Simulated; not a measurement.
Born–Oppenheimer molecular dynamics of AlH7NP (10 atoms, charge 0, multiplicity 1). It starts at the highest image of a converged band. Of that band: Neighbouring images differ by up to 1.3 eV, so the band resolves the path poorly. A vibrational analysis at the climbing image gives one clearly imaginary mode, 1238i cm⁻¹: a first-order saddle point.

Level of theory: RKS B3LYP-D4/def2-SVP.

```yaml
ensemble: NVE (velocity Verlet)
time_step: 0.5 fs
steps_asked: 200
starting_velocities_drawn_for: 100 K
seed: 4182
```

First frame:

```xyz
10
Properties=species:S:1:pos:R:3
Al -0.419 -0.243 -0.892
N 0.511 1.336 -0.394
H 0.426 -1.269 -1.748
H -1.983 -0.038 -1.002
H 0.417 0.489 0.764
P 0.081 -0.854 1.755
H 0.037 2.233 -0.288
H 1.480 1.500 -0.669
H 0.708 -1.927 1.053
H -1.258 -1.226 1.421
```

Question: How far do the bonds stretch over the last three quarters of this one trajectory? (Pairs bonded in most of those frames.)

Answer: 
```tsv
bond	mean (Å)	spread (Å)	shortest	longest
Al1–N2	2.262	0.164	1.89	2.45
Al1–H3	1.598	0.018	1.57	1.63
Al1–H4	1.598	0.009	1.58	1.61
Al1–P6	2.419	0.221	2.10	2.78
N2–H5	1.038	0.068	0.93	1.13
N2–H7	1.025	0.022	0.99	1.06
N2–H8	1.026	0.028	0.97	1.09
P6–H9	1.433	0.009	1.41	1.44
P6–H10	1.439	0.014	1.41	1.46
```

Mean temperature of the second half: 781 K. The conserved energy stayed within 0.42 meV per atom of its start (net change 0.16 meV per atom), so the integration is sound. The system heated up, since it started high on the potential surface and ran downhill. A run of 0.1 ps of so small a system gives no equilibrium averages. The orbitals stay closed-shell, which can raise the energy where a bond breaks towards radicals; this wasn't checked here.

Time of the run: 4.4 min on 2 threads of Arm Neoverse V2, with other jobs on the host, peak memory 0.16 GiB.
